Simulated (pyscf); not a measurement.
Single points on ωB97X-D3(BJ)/def2-SVP structures (PySCF, gas phase).

Question: Estimate by transition-state theory (the high-pressure limit) the rate constant of F–C:–O–Si(F)(F)–F [singlet] + HF → F–CH(F)–O–Si(F)(F)–F (singlet surface; F–H broken, C–F, C–H formed) at 1200 K, with ωB97M-D3(BJ)/def2-TZVP energies (ideal gas, 1 atm, RRHO with modes under 100 cm⁻¹ raised to 100, one conformer, R ln 2 for chiral ones without a mode under 150 cm⁻¹; no tunnelling).

Answer: The electronic barrier is 13.2 kcal/mol and the thermal terms add +42.8, so ΔG‡ = 56.0 kcal/mol. With k_BT/h = 2.50e+13 s⁻¹ and RT = 2.385 kcal/mol, and a volume of 1.64e-19 cm³ per molecule at 1 atm, k = 2.6e-16 cm³ molecule⁻¹ s⁻¹. The product is born with the 71 kcal/mol of the reverse barrier and needs collisions to keep. Wigner's tunnelling factor for 1290i cm⁻¹ would be 1.10. A shift of 1 kcal/mol in the barrier changes k by a factor 1.5. On the reactant side the descent ends in a bound adduct (not fully relaxed), 8.8 kcal/mol under the separated species and 21.1 kcal/mol under the saddle at ωB97X-D3(BJ)/def2-TZVP. One saddle was located; it need not be the lowest between these sides.
